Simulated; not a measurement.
# H4Si: levels of theory

The task, for H4Si: compare levels of theory; the runs are relaxing the atoms, batch in weak fields and harmonic vibrations.

Program: an electronic-structure code. Level of theory: DFT r2SCAN, Gaussian basis cc-pV(T+d)Z, and further levels as typed in the inputs. These are calculated values, not measurements.

## (1) The system as given

Bond lengths: Si1–H2 1.490 Å, Si1–H3 1.490 Å, Si1–H4 1.490 Å, Si1–H5 1.490 Å. Angles: H2–Si1–H3 109.5°, H2–Si1–H4 109.5°, H2–Si1–H5 109.5°, H3–Si1–H4 109.5°, H3–Si1–H5 109.5°, H4–Si1–H5 109.5°.

Structure file:

```xyz
5

Si    0.0000    0.0000    0.0000
H     0.8600    0.8600    0.8600
H    -0.8600   -0.8600    0.8600
H    -0.8600    0.8600   -0.8600
H     0.8600   -0.8600   -0.8600
```

## (2) Relaxing the atoms: H4Si

Input file input.yaml:

```yaml
relax:
  f_tol: 0.001
  max_steps: 200
crystal:
  periodic: [false, false, false]
  atoms:
    - { symbol: Si, position_ang: [0.0, 0.0, 0.0] }
    - { symbol: H, position_ang: [0.86, 0.86, 0.86] }
    - { symbol: H, position_ang: [-0.86, -0.86, 0.86] }
    - { symbol: H, position_ang: [-0.86, 0.86, -0.86] }
    - { symbol: H, position_ang: [0.86, -0.86, -0.86] }
basis:
  gaussian: { orbitals: "cc-pV(T+d)Z.json" }
hamiltonian:
  xc: r2scan
```

Started as:

```console
$ dft run input.yaml --threads 4 --pin off --max-ram 8192MiB --backend cpu --events-out ev --progress --plain --runs-dir out
```

Log, cut to the lines that bear on the results:

```text
Warning: RAYON_NUM_THREADS=4 ignored (pool sized by the plan → 4); use --threads N
[...]
Functional definition: r2SCAN
[...]
538 factors; their error is unknown
[...]
mean field -7941.88386762 eV, -291.8588489329 hartree, gradient 5.0e-6 eV, S^2 0.000000; 0 other end points of the search recorded, 0 dependent functions left out
[...]
reference -7941.88387709 eV, -291.8588492808 hartree; 9, 9 occupied and 86, 86 virtual orbitals, 538 factors
relax step   1: F+E_penalty+E_count = -7941.88386762 eV  Δ(F+E_penalty+E_count) = +0.000e0 eV  max|allowed force component| = 7.573e-2 eV/Å  Δτ_max = 0.0000 Å  (23 SCF iters, accepted)
[...]
relax step   2: F+E_penalty+E_count = -7941.88566241 eV  Δ(F+E_penalty+E_count) = -1.795e-3 eV  max|allowed force component| = 1.907e-2 eV/Å  Δτ_max = 0.0055 Å  (24 SCF iters, accepted)
[...]
relax step   3: F+E_penalty+E_count = -7941.88578182 eV  Δ(F+E_penalty+E_count) = -1.194e-4 eV  max|allowed force component| = 8.722e-5 eV/Å  Δτ_max = 0.0018 Å  (19 SCF iters, accepted)
538 factors; their error is unknown
[...]
mean field -7941.88578182 eV, -291.8589192783 hartree, gradient 8.6e-6 eV, S^2 0.000000; 1 other end points of the search recorded, 0 dependent functions left out
[...]
reference -7941.88579128 eV, -291.8589196260 hartree; 9, 9 occupied and 86, 86 virtual orbitals, 538 factors
Total energy: -7941.88579128 eV, -291.8589196260 hartree
Atom 0 at    -0.000000    -0.000000    -0.000000 Å, force     0.000000     0.000000    -0.000000 eV/Å
Atom 1 at     0.855805     0.855805     0.855805 Å, force     0.000087     0.000087     0.000087 eV/Å
Atom 2 at    -0.855805    -0.855805     0.855805 Å, force    -0.000087    -0.000087     0.000087 eV/Å
Atom 3 at    -0.855805     0.855805    -0.855805 Å, force    -0.000087     0.000087    -0.000087 eV/Å
Atom 4 at     0.855805    -0.855805    -0.855805 Å, force     0.000087    -0.000087    -0.000087 eV/Å
Dipole moment:     0.000000     0.000000    -0.000000 e Å
```

It took 1.2 s on 4 threads of Intel Xeon 6975P-C (Granite Rapids), shared host; peak memory 0.16 GiB.

Relaxation path:

| step | energy from step 1 (eV) | largest force component (eV/Å) |
| --- | --- | --- |
| 1 | 0.0000 | 0.0757 |
| 2 | -0.0018 | 0.0191 |
| 3 | -0.0019 | 0.0001 |

Step 1 is the start.

Before: Bond lengths: Si1–H2 1.490 Å, Si1–H3 1.490 Å, Si1–H4 1.490 Å, Si1–H5 1.490 Å. Angles: H2–Si1–H3 109.5°, H2–Si1–H4 109.5°, H2–Si1–H5 109.5°, H3–Si1–H4 109.5°, H3–Si1–H5 109.5°, H4–Si1–H5 109.5°.

After: Bond lengths: Si1–H2 1.482 Å, Si1–H3 1.482 Å, Si1–H4 1.482 Å, Si1–H5 1.482 Å. Angles: H2–Si1–H3 109.5°, H2–Si1–H4 109.5°, H2–Si1–H5 109.5°, H3–Si1–H4 109.5°, H3–Si1–H5 109.5°, H4–Si1–H5 109.5°.

## (3) Batch in weak fields

It takes final geometries of earlier steps.

Input file input.yaml:

```yaml
hamiltonian:
  xc: r2scan
batch:
  members: [f0p.yaml, f0m.yaml, f1p.yaml, f1m.yaml, f2p.yaml, f2m.yaml]
output:
  forces: true
scf:
  lower_state_search: "off"
# f0m.yaml, one of 6 members:
crystal:
  periodic: [false, false, false]
  atoms:
    - { symbol: Si, position_ang: [0.0, 0.0, 0.0] }
    - { symbol: H, position_ang: [0.8558051, 0.8558051, 0.8558051] }
    - { symbol: H, position_ang: [-0.8558051, -0.8558051, 0.8558051] }
    - { symbol: H, position_ang: [-0.8558051, 0.8558051, -0.8558051] }
    - { symbol: H, position_ang: [0.8558051, -0.8558051, -0.8558051] }
basis:
  gaussian:
    orbitals: "cc-pV(T+d)Z.json"
    point_charges:
      - { charge: 2.500062, position_ang: [60.0, 0.0, 0.0] }
      - { charge: -2.500062, position_ang: [-60.0, 0.0, 0.0] }
```

Log, cut to the lines that bear on the results:

```text
Warning: RAYON_NUM_THREADS=4 ignored (pool sized by the plan → 4); use --threads N
[...]
Functional definition: r2SCAN
[...]
Member 1: Total energy: -7941.88585253 eV, -291.8589218768 hartree
Member 1: Atom 0 at     0.000000     0.000000     0.000000 Å, force    -0.018061     0.000000    -0.000000 eV/Å
Member 1: Atom 1 at     0.855805     0.855805     0.855805 Å, force     0.004620     0.000531     0.000531 eV/Å
Member 1: Atom 2 at    -0.855805    -0.855805     0.855805 Å, force     0.004410     0.000342    -0.000342 eV/Å
Member 1: Atom 3 at    -0.855805     0.855805    -0.855805 Å, force     0.004410    -0.000342     0.000342 eV/Å
Member 1: Atom 4 at     0.855805    -0.855805    -0.855805 Å, force     0.004620    -0.000531    -0.000531 eV/Å
Member 1: Dipole moment:    -0.006126    -0.000000     0.000000 e Å
[...]
Member 5: Atom 4 at     0.855805    -0.855805    -0.855805 Å, force    -0.000342     0.000342     0.004410 eV/Å
Member 5: Dipole moment:    -0.000000    -0.000000    -0.006126 e Å
Member 5: Checks for a lower state left out: stability, starts, cluster_reference, orbital_swaps, neighbouring_geometries, increment
Member 4: Total energy: -7941.88585253 eV, -291.8589218768 hartree
Member 4: Atom 0 at     0.000000     0.000000     0.000000 Å, force     0.000000     0.000000     0.018061 eV/Å
Member 4: Atom 1 at     0.855805     0.855805     0.855805 Å, force    -0.000342    -0.000342    -0.004410 eV/Å
Member 4: Atom 2 at    -0.855805    -0.855805     0.855805 Å, force     0.000342     0.000342    -0.004410 eV/Å
Member 4: Atom 3 at    -0.855805     0.855805    -0.855805 Å, force    -0.000531     0.000531    -0.004620 eV/Å
Member 4: Atom 4 at     0.855805    -0.855805    -0.855805 Å, force     0.000531    -0.000531    -0.004620 eV/Å
Member 4: Dipole moment:    -0.000000    -0.000000     0.006126 e Å
Member 4: Checks for a lower state left out: stability, starts, cluster_reference, orbital_swaps, neighbouring_geometries, increment
```

Wall time 1.3 s (4 threads of Intel Xeon 6975P-C (Granite Rapids), shared host); peak memory 0.29 GiB.

## (4) Harmonic vibrations

It takes the final geometry of step 3.

Input file input.yaml:

```yaml
crystal:
  periodic: [false, false, false]
  atoms:
    - { symbol: Si, position_ang: [0.0, 0.0, 0.0] }
    - { symbol: H, position_ang: [0.8558051, 0.8558051, 0.8558051] }
    - { symbol: H, position_ang: [-0.8558051, -0.8558051, 0.8558051] }
    - { symbol: H, position_ang: [-0.8558051, 0.8558051, -0.8558051] }
    - { symbol: H, position_ang: [0.8558051, -0.8558051, -0.8558051] }
basis:
  gaussian: { orbitals: "cc-pV(T+d)Z.json" }
hamiltonian:
  xc: r2scan
phonons: {}
```

Started as:

```console
$ dft run input.yaml --threads 4 --pin off --max-ram 8192MiB --backend cpu --events-out ev --progress --plain --runs-dir out
```

Log, cut to the lines that bear on the results:

```text
Warning: RAYON_NUM_THREADS=4 ignored (pool sized by the plan → 4); use --threads N
[...]
Functional definition: r2SCAN
[...]
538 factors; their error is unknown
[...]
mean field -7941.88578182 eV, -291.8589192783 hartree, gradient 4.2e-6 eV, S^2 0.000000; 0 other end points of the search recorded, 0 dependent functions left out
[...]
reference -7941.88579128 eV, -291.8589196260 hartree; 9, 9 occupied and 86, 86 virtual orbitals, 538 factors
[...]
538 factors; their error is unknown
[...]
mean field -7941.88569043 eV, -291.8589159198 hartree, gradient 8.8e-7 eV, S^2 0.000000; 0 other end points of the search recorded, 0 dependent functions left out
[...]
reference -7941.88569989 eV, -291.8589162676 hartree; 9, 9 occupied and 86, 86 virtual orbitals, 538 factors
[...]
538 factors; their error is unknown
[...]
538 factors; their error is unknown
mean field -7941.88575937 eV, -291.8589184533 hartree, gradient 1.9e-6 eV, S^2 0.000000; 0 other end points of the search recorded, 0 dependent functions left out
[...]
reference -7941.88576883 eV, -291.8589188010 hartree; 9, 9 occupied and 86, 86 virtual orbitals, 538 factors
Total energy: -7941.88579128 eV, -291.8589196260 hartree
Atom 0 at     0.000000     0.000000     0.000000 Å, force     0.000000     0.000000    -0.000000 eV/Å
Atom 1 at     0.855805     0.855805     0.855805 Å, force     0.000087     0.000087     0.000087 eV/Å
Atom 2 at    -0.855805    -0.855805     0.855805 Å, force    -0.000087    -0.000087     0.000087 eV/Å
Atom 3 at    -0.855805     0.855805    -0.855805 Å, force    -0.000087     0.000087    -0.000087 eV/Å
Atom 4 at     0.855805    -0.855805    -0.855805 Å, force     0.000087    -0.000087    -0.000087 eV/Å
Dipole moment:     0.000000    -0.000000     0.000000 e Å
Vibrations: 906.21 906.21 906.21 976.77 976.77 2225.94 2237.56 2237.56 2237.56 cm⁻¹, zero-point energy 0.843761 eV
```

Run time: 2.2 s. Hardware: 4 threads of Intel Xeon 6975P-C (Granite Rapids), shared host; peak memory 0.15 GiB.

Harmonic frequencies from the force constants, with rigid motions projected out (i: imaginary):

| mode | cm⁻¹ | IR (km/mol) |
| --- | --- | --- |
| 1 | 906 | 122.2 |
| 2 | 906 | 122.2 |
| 3 | 906 | 122.2 |
| 4 | 977 | 0.0 |
| 5 | 977 | 0.0 |
| 6 | 2226 | 0.0 |
| 7 | 2238 | 107.2 |
| 8 | 2238 | 107.2 |
| 9 | 2238 | 107.2 |

## (5) Relaxing the atoms: B3LYP, Gaussian basis cc-pV(T+d)Z

Input file input.yaml:

```yaml
relax:
  f_tol: 0.001
  max_steps: 200
crystal:
  periodic: [false, false, false]
  atoms:
    - { symbol: Si, position_ang: [0.0, 0.0, 0.0] }
    - { symbol: H, position_ang: [0.86, 0.86, 0.86] }
    - { symbol: H, position_ang: [-0.86, -0.86, 0.86] }
    - { symbol: H, position_ang: [-0.86, 0.86, -0.86] }
    - { symbol: H, position_ang: [0.86, -0.86, -0.86] }
basis:
  gaussian: { orbitals: "cc-pV(T+d)Z.json" }
hamiltonian:
  xc: { name: B3LYP }
```

Started as:

```console
$ dft run input.yaml --threads 4 --pin off --max-ram 8192MiB --backend cpu --events-out ev --progress --plain --runs-dir out
```

Log, cut to the lines that bear on the results:

```text
Warning: RAYON_NUM_THREADS=4 ignored (pool sized by the plan → 4); use --threads N
[...]
Functional definition: B3LYP
[...]
557 factors; their error is unknown
[...]
mean field -7943.57657447 eV, -291.9210547624 hartree, gradient 5.9e-5 eV, S^2 0.000000; 0 other end points of the search recorded, 0 dependent functions left out
[...]
reference -7943.57679003 eV, -291.9210626839 hartree; 9, 9 occupied and 86, 86 virtual orbitals, 557 factors
relax step   1: F+E_penalty+E_count = -7943.57657447 eV  Δ(F+E_penalty+E_count) = +0.000e0 eV  max|allowed force component| = 1.059e-1 eV/Å  Δτ_max = 0.0000 Å  (20 SCF iters, accepted)
[...]
relax step   2: F+E_penalty+E_count = -7943.58009227 eV  Δ(F+E_penalty+E_count) = -3.518e-3 eV  max|allowed force component| = 2.690e-2 eV/Å  Δτ_max = 0.0076 Å  (24 SCF iters, accepted)
[...]
relax step   3: F+E_penalty+E_count = -7943.58032919 eV  Δ(F+E_penalty+E_count) = -2.369e-4 eV  max|allowed force component| = 1.770e-4 eV/Å  Δτ_max = 0.0026 Å  (24 SCF iters, accepted)
557 factors; their error is unknown
[...]
mean field -7943.58032919 eV, -291.9211927455 hartree, gradient 1.2e-5 eV, S^2 0.000000; 1 other end points of the search recorded, 0 dependent functions left out
[...]
reference -7943.58054444 eV, -291.9212006560 hartree; 9, 9 occupied and 86, 86 virtual orbitals, 557 factors
Total energy: -7943.58054444 eV, -291.9212006560 hartree
Atom 0 at     0.000000    -0.000000    -0.000000 Å, force     0.000000     0.000000     0.000000 eV/Å
Atom 1 at     0.854124     0.854124     0.854124 Å, force     0.000177     0.000177     0.000177 eV/Å
Atom 2 at    -0.854124    -0.854124     0.854124 Å, force    -0.000177    -0.000177     0.000177 eV/Å
Atom 3 at    -0.854124     0.854124    -0.854124 Å, force    -0.000177     0.000177    -0.000177 eV/Å
Atom 4 at     0.854124    -0.854124    -0.854124 Å, force     0.000177    -0.000177    -0.000177 eV/Å
Dipole moment:    -0.000000     0.000000    -0.000000 e Å
```

Wall time 1 s (4 threads of Intel Xeon 6975P-C (Granite Rapids), shared host); peak memory 0.15 GiB.

The steps of the relaxation:

```csv
step,E - E(step 1) (eV),largest force component (eV/Å)
1,0.0000,0.1059
2,-0.0035,0.0269
3,-0.0038,0.0002
```

Step 1 is the start.

Before: Bond lengths: Si1–H2 1.490 Å, Si1–H3 1.490 Å, Si1–H4 1.490 Å, Si1–H5 1.490 Å. Angles: H2–Si1–H3 109.5°, H2–Si1–H4 109.5°, H2–Si1–H5 109.5°, H3–Si1–H4 109.5°, H3–Si1–H5 109.5°, H4–Si1–H5 109.5°.

After: Bond lengths: Si1–H2 1.479 Å, Si1–H3 1.479 Å, Si1–H4 1.479 Å, Si1–H5 1.479 Å. Angles: H2–Si1–H3 109.5°, H2–Si1–H4 109.5°, H2–Si1–H5 109.5°, H3–Si1–H4 109.5°, H3–Si1–H5 109.5°, H4–Si1–H5 109.5°.

## (6) Batch in weak fields

It takes final geometries of earlier steps.

Input file input.yaml:

```yaml
hamiltonian:
  xc: { name: B3LYP }
batch:
  members: [f0p.yaml, f0m.yaml, f1p.yaml, f1m.yaml, f2p.yaml, f2m.yaml]
output:
  forces: true
scf:
  lower_state_search: "off"
# f0m.yaml, one of 6 members:
crystal:
  periodic: [false, false, false]
  atoms:
    - { symbol: Si, position_ang: [0.0, 0.0, 0.0] }
    - { symbol: H, position_ang: [0.8541243, 0.8541243, 0.8541243] }
    - { symbol: H, position_ang: [-0.8541243, -0.8541243, 0.8541243] }
    - { symbol: H, position_ang: [-0.8541243, 0.8541243, -0.8541243] }
    - { symbol: H, position_ang: [0.8541243, -0.8541243, -0.8541243] }
basis:
  gaussian:
    orbitals: "cc-pV(T+d)Z.json"
    point_charges:
      - { charge: 2.500062, position_ang: [60.0, 0.0, 0.0] }
      - { charge: -2.500062, position_ang: [-60.0, 0.0, 0.0] }
```

Log, cut to the lines that bear on the results:

```text
Warning: RAYON_NUM_THREADS=4 ignored (pool sized by the plan → 4); use --threads N
[...]
Functional definition: B3LYP
[...]
Member 0: Total energy: -7943.58060524 eV, -291.9212028902 hartree
Member 0: Atom 0 at     0.000000     0.000000     0.000000 Å, force     0.018725    -0.000000    -0.000000 eV/Å
Member 0: Atom 1 at     0.854124     0.854124     0.854124 Å, force    -0.004486    -0.000247    -0.000247 eV/Å
Member 0: Atom 2 at    -0.854124    -0.854124     0.854124 Å, force    -0.004876    -0.000616     0.000616 eV/Å
Member 0: Atom 3 at    -0.854124     0.854124    -0.854124 Å, force    -0.004876     0.000616    -0.000616 eV/Å
Member 0: Atom 4 at     0.854124    -0.854124    -0.854124 Å, force    -0.004486     0.000247     0.000247 eV/Å
Member 0: Dipole moment:     0.006081     0.000000     0.000000 e Å
[...]
Member 4: Atom 4 at     0.854124    -0.854124    -0.854124 Å, force     0.000616    -0.000616    -0.004876 eV/Å
Member 4: Dipole moment:    -0.000000    -0.000000     0.006081 e Å
Member 4: Checks for a lower state left out: stability, starts, cluster_reference, orbital_swaps, neighbouring_geometries, increment
Member 5: Total energy: -7943.58060524 eV, -291.9212028902 hartree
Member 5: Atom 0 at     0.000000     0.000000     0.000000 Å, force     0.000000     0.000000    -0.018725 eV/Å
Member 5: Atom 1 at     0.854124     0.854124     0.854124 Å, force     0.000616     0.000616     0.004876 eV/Å
Member 5: Atom 2 at    -0.854124    -0.854124     0.854124 Å, force    -0.000616    -0.000616     0.004876 eV/Å
Member 5: Atom 3 at    -0.854124     0.854124    -0.854124 Å, force     0.000247    -0.000247     0.004486 eV/Å
Member 5: Atom 4 at     0.854124    -0.854124    -0.854124 Å, force    -0.000247     0.000247     0.004486 eV/Å
Member 5: Dipole moment:    -0.000000    -0.000000    -0.006081 e Å
Member 5: Checks for a lower state left out: stability, starts, cluster_reference, orbital_swaps, neighbouring_geometries, increment
```

Run time: 1 s. Hardware: 4 threads of Intel Xeon 6975P-C (Granite Rapids), shared host; peak memory 0.32 GiB.

## (7) Harmonic vibrations

It takes the final geometry of step 6.

Input file input.yaml:

```yaml
crystal:
  periodic: [false, false, false]
  atoms:
    - { symbol: Si, position_ang: [0.0, 0.0, 0.0] }
    - { symbol: H, position_ang: [0.8541243, 0.8541243, 0.8541243] }
    - { symbol: H, position_ang: [-0.8541243, -0.8541243, 0.8541243] }
    - { symbol: H, position_ang: [-0.8541243, 0.8541243, -0.8541243] }
    - { symbol: H, position_ang: [0.8541243, -0.8541243, -0.8541243] }
basis:
  gaussian: { orbitals: "cc-pV(T+d)Z.json" }
hamiltonian:
  xc: { name: B3LYP }
phonons: {}
```

Started as:

```console
$ dft run input.yaml --threads 4 --pin off --max-ram 8192MiB --backend cpu --events-out ev --progress --plain --runs-dir out
```

Log, cut to the lines that bear on the results:

```text
Warning: RAYON_NUM_THREADS=4 ignored (pool sized by the plan → 4); use --threads N
[...]
Functional definition: B3LYP
[...]
557 factors; their error is unknown
[...]
mean field -7943.58032919 eV, -291.9211927455 hartree, gradient 5.6e-5 eV, S^2 0.000000; 0 other end points of the search recorded, 0 dependent functions left out
[...]
reference -7943.58054444 eV, -291.9212006560 hartree; 9, 9 occupied and 86, 86 virtual orbitals, 557 factors
[...]
557 factors; their error is unknown
[...]
mean field -7943.58023729 eV, -291.9211893682 hartree, gradient 1.6e-6 eV, S^2 0.000000; 0 other end points of the search recorded, 0 dependent functions left out
[...]
reference -7943.58045254 eV, -291.9211972787 hartree; 9, 9 occupied and 86, 86 virtual orbitals, 557 factors
[...]
557 factors; their error is unknown
[...]
557 factors; their error is unknown
mean field -7943.58030685 eV, -291.9211919248 hartree, gradient 2.9e-6 eV, S^2 0.000000; 0 other end points of the search recorded, 0 dependent functions left out
[...]
reference -7943.58052212 eV, -291.9211998357 hartree; 9, 9 occupied and 86, 86 virtual orbitals, 557 factors
Total energy: -7943.58054444 eV, -291.9212006560 hartree
Atom 0 at     0.000000     0.000000     0.000000 Å, force     0.000000     0.000000    -0.000000 eV/Å
Atom 1 at     0.854124     0.854124     0.854124 Å, force     0.000177     0.000177     0.000177 eV/Å
Atom 2 at    -0.854124    -0.854124     0.854124 Å, force    -0.000177    -0.000177     0.000177 eV/Å
Atom 3 at    -0.854124     0.854124    -0.854124 Å, force    -0.000177     0.000177    -0.000177 eV/Å
Atom 4 at     0.854124    -0.854124    -0.854124 Å, force     0.000177    -0.000177    -0.000177 eV/Å
Dipole moment:    -0.000000     0.000000     0.000000 e Å
Vibrations: 921.30 921.30 921.30 977.72 977.72 2231.71 2237.81 2237.81 2237.81 cm⁻¹, zero-point energy 0.847090 eV
```

Wall time 1.8 s (4 threads of Intel Xeon 6975P-C (Granite Rapids), shared host); peak memory 0.15 GiB.

Harmonic frequencies from the force constants, with rigid motions projected out (i: imaginary):

| mode | cm⁻¹ | IR (km/mol) |
| --- | --- | --- |
| 1 | 922 | 132.9 |
| 2 | 922 | 132.9 |
| 3 | 922 | 132.9 |
| 4 | 978 | 0.0 |
| 5 | 978 | 0.0 |
| 6 | 2232 | 0.0 |
| 7 | 2238 | 113.2 |
| 8 | 2238 | 113.2 |
| 9 | 2238 | 113.2 |

## (8) Relaxing the atoms: PBE0, Gaussian basis cc-pV(T+d)Z

Input file input.yaml:

```yaml
relax:
  f_tol: 0.001
  max_steps: 200
crystal:
  periodic: [false, false, false]
  atoms:
    - { symbol: Si, position_ang: [0.0, 0.0, 0.0] }
    - { symbol: H, position_ang: [0.86, 0.86, 0.86] }
    - { symbol: H, position_ang: [-0.86, -0.86, 0.86] }
    - { symbol: H, position_ang: [-0.86, 0.86, -0.86] }
    - { symbol: H, position_ang: [0.86, -0.86, -0.86] }
basis:
  gaussian: { orbitals: "cc-pV(T+d)Z.json" }
hamiltonian:
  xc: pbe0
```

Started as:

```console
$ dft run input.yaml --threads 4 --pin off --max-ram 8192MiB --backend cpu --events-out ev --progress --plain --runs-dir out
```

Log, cut to the lines that bear on the results:

```text
Warning: RAYON_NUM_THREADS=4 ignored (pool sized by the plan → 4); use --threads N
[...]
Functional definition: PBE0
[...]
557 factors; their error is unknown
[...]
mean field -7939.22141583 eV, -291.7610056344 hartree, gradient 7.4e-5 eV, S^2 0.000000; 0 other end points of the search recorded, 0 dependent functions left out
[...]
reference -7939.22144129 eV, -291.7610065700 hartree; 9, 9 occupied and 86, 86 virtual orbitals, 557 factors
relax step   1: F+E_penalty+E_count = -7939.22141583 eV  Δ(F+E_penalty+E_count) = +0.000e0 eV  max|allowed force component| = 5.591e-2 eV/Å  Δτ_max = 0.0000 Å  (20 SCF iters, accepted)
[...]
relax step   2: F+E_penalty+E_count = -7939.22238809 eV  Δ(F+E_penalty+E_count) = -9.723e-4 eV  max|allowed force component| = 1.371e-2 eV/Å  Δτ_max = 0.0040 Å  (23 SCF iters, accepted)
[...]
relax step   3: F+E_penalty+E_count = -7939.22244951 eV  Δ(F+E_penalty+E_count) = -6.142e-5 eV  max|allowed force component| = 4.202e-5 eV/Å  Δτ_max = 0.0013 Å  (18 SCF iters, accepted)
557 factors; their error is unknown
[...]
mean field -7939.22244951 eV, -291.7610436211 hartree, gradient 3.2e-6 eV, S^2 0.000000; 1 other end points of the search recorded, 0 dependent functions left out
[...]
reference -7939.22247495 eV, -291.7610445563 hartree; 9, 9 occupied and 86, 86 virtual orbitals, 557 factors
Total energy: -7939.22247495 eV, -291.7610445563 hartree
Atom 0 at     0.000000    -0.000000    -0.000000 Å, force    -0.000000     0.000000     0.000000 eV/Å
Atom 1 at     0.856928     0.856928     0.856928 Å, force     0.000042     0.000042     0.000042 eV/Å
Atom 2 at    -0.856928    -0.856928     0.856928 Å, force    -0.000042    -0.000042     0.000042 eV/Å
Atom 3 at    -0.856928     0.856928    -0.856928 Å, force    -0.000042     0.000042    -0.000042 eV/Å
Atom 4 at     0.856928    -0.856928    -0.856928 Å, force     0.000042    -0.000042    -0.000042 eV/Å
Dipole moment:     0.000000     0.000000    -0.000000 e Å
```

It took 0.93 s on 4 threads of Intel Xeon 6975P-C (Granite Rapids), shared host; peak memory 0.15 GiB.

The steps of the relaxation:

| step | energy from step 1 (eV) | largest force component (eV/Å) |
| --- | --- | --- |
| 1 | 0.0000 | 0.0559 |
| 2 | -0.0010 | 0.0137 |
| 3 | -0.0010 | 0.0000 |

Step 1 is the start.

Before: Bond lengths: Si1–H2 1.490 Å, Si1–H3 1.490 Å, Si1–H4 1.490 Å, Si1–H5 1.490 Å. Angles: H2–Si1–H3 109.5°, H2–Si1–H4 109.5°, H2–Si1–H5 109.5°, H3–Si1–H4 109.5°, H3–Si1–H5 109.5°, H4–Si1–H5 109.5°.

After: Bond lengths: Si1–H2 1.484 Å, Si1–H3 1.484 Å, Si1–H4 1.484 Å, Si1–H5 1.484 Å. Angles: H2–Si1–H3 109.5°, H2–Si1–H4 109.5°, H2–Si1–H5 109.5°, H3–Si1–H4 109.5°, H3–Si1–H5 109.5°, H4–Si1–H5 109.5°.

(Continued in part 2 of 2.)
